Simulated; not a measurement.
Input file:

```yaml
crystal:
  periodic: [false, false, false]
  atoms:
    - {symbol: C, position_ang: [-0.015433, -0.009008, 1.815940]}
    - {symbol: Al, position_ang: [-0.016266, -0.025151, -0.087813]}
    - {symbol: O, position_ang: [0.031698, 0.034159, -1.728127]}
basis:
  gaussian: {orbitals: STO-3G}
magnetization: {spin_polarized: true, initial_magnetization: 3}
correlation: {method: mp2, electrons: outside_noble_gas}
output: {forces: true}
```

```sh
$ dft run in.yaml --threads 1 --pin off --events-out ev --progress --plain --max-ram 2393MiB
```

(1) Roughly how long does this take on 1 thread of Intel Xeon, shared host, and how much host memory?

```
228 factors; integrals over basis functions are off by at most 5.2e-5 eV
mean field evaluation 1: about -9518.3796 eV, gradient 2.5e1 eV
mean field evaluation 2: about -9518.3998 eV, gradient 2.5e1 eV
mean field evaluation 4: about -9524.5956 eV, gradient 4.0e0 eV
mean field evaluation 8: about -9525.0675 eV, gradient 1.9e-1 eV
mean field evaluation 16: about -9525.0995 eV, gradient 2.9e-1 eV
mean field evaluation 32: about -9524.7337 eV, gradient 3.1e-5 eV
mean field evaluation 64: about -9520.9821 eV, gradient 9.2e-7 eV
mean field evaluation 96: about -9524.8406 eV, gradient 1.6e0 eV
mean field evaluation 128: about -9522.1291 eV, gradient 2.7e0 eV
mean field evaluation 160: about -9525.0473 eV, gradient 5.7e-1 eV
mean field evaluation 192: about -9525.1125 eV, gradient 1.7e-1 eV
mean field -9525.11337422 eV, -350.0414601487 hartree, gradient 2.3e-6 eV, S^2 4.108358; 14 other end points of the search recorded, 0 dependent functions left out
7 core orbitals not correlated: weight in the atoms' cores, before any rotation towards them, 0.999 or more for the frozen orbitals, at most 0.000 for the correlated occupied ones
reference -9525.11337422 eV, -350.0414601487 hartree; 8, 5 occupied and 4, 7 virtual orbitals, 228 factors
second order -2.17210429 eV of doubles, -0.00000000 eV of singles
the calculation of the forces begins
Total energy: -9527.28547851 eV, -350.1212835092 hartree
Atom 0 at    -0.015433    -0.009008     1.815940 Å, force    -1.274819    -1.934583    -2.199957 eV/Å
Atom 1 at    -0.016266    -0.025151    -0.087813 Å, force     3.064992     4.543686    -8.460985 eV/Å
Atom 2 at     0.031698     0.034159    -1.728127 Å, force    -1.790173    -2.609103    10.660941 eV/Å
Dipole moment:    -0.236176    -0.344505     1.369483 e Å
```

Forces (eV/Å):
```
C   -1.275 -1.935 -2.200
Al   3.065  4.544 -8.461
O   -1.790 -2.609 10.661
```

Answers

(1) 2.9 s wall and 0.08 GiB.
